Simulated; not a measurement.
Input for the program: R-r2SCAN/def2-TZVPPD on H2S (SMILES S). Files ending in .json are basis or fitting sets from the Basis Set Exchange.

Input:
```yaml
crystal:
  periodic: [false, false, false]
  atoms:
    - {symbol: S, position_ang: [1.20144351, -0.08017689, -0.53455461]}
    - {symbol: H, position_ang: [-0.04476525, -0.52801572, -0.31494729]}
    - {symbol: H, position_ang: [0.84537292, 1.18737266, -0.27320004]}
basis:
  gaussian:
    orbitals: def2-TZVPPD.json
hamiltonian:
  xc: {name: r2SCAN}
scf: {lower_state_search: off}
```

### Question
Predict the final total energy.

### Answer
-399.3751 hartree.
